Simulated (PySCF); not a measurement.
Gas-phase reaction: (CH3)3SiH + 3 CHF3 + 2 Si = 3 CH3SiF3 + C3H4 (propyne)

Method: PySCF energies plus ideal-gas RRHO corrections (1 bar). † marks an energy on the PBE0/def2-TZVP geometry and frequencies; other levels use their own. MP2 and CCSD(T) freeze the core. 6-31G* has spherical d functions here. Open shells (unrestricted): Si (multiplicity 3, electronic degeneracy 9); the rest are closed-shell singlets. Spin-orbit splitting is ignored; it lowers the true energy and changes the entropy of Si. B3LYP is the form with VWN-RPA correlation. MP2 isn't extrapolated to the basis-set limit; its ΔH°(298 K) is -2037.0 kJ in def2-SVP and -2324.8 kJ in def2-TZVPP. CCSD(T) isn't extrapolated to the basis-set limit. The harmonic model lacks anharmonicity and excited electronic states, which grow with temperature; levels with a mode under 35 cm⁻¹ are left out. Internal rotation in (CH3)3SiH, CH3SiF3 is treated as a harmonic vibration of one conformer, which makes the entropy rough.

```csv
level,"ΔE electronic, kJ","ΔH°(298 K), kJ","ΔS°(298 K), J/K","ΔG°(800 K), kJ"
B3LYP/6-31G*,-2051,-2053,-255,-1856
BLYP/def2-TZVP†,-2170,-2172,-255,-1975
CCSD(T)/def2-SVP†,-1933,-1935,-255,-1737
HF/6-31G*,-1935,-1944,-258,-1745
MP2/def2-SVP†,-2035,-2037,-255,-1840
PBE/def2-TZVP†,-2115,-2117,-255,-1920
PBE0/def2-TZVP,-2148,-2150,-255,-1953
r2SCAN/def2-TZVP†,-2233,-2235,-255,-2037
LDA/def2-TZVP†,-2191,-2193,-255,-1996
ωB97X-V/def2-TZVP†,-2218,-2220,-255,-2022
```
ΔH° is lowest at r2SCAN/def2-TZVP† and highest at CCSD(T)/def2-SVP†. No reference value is set beside these.
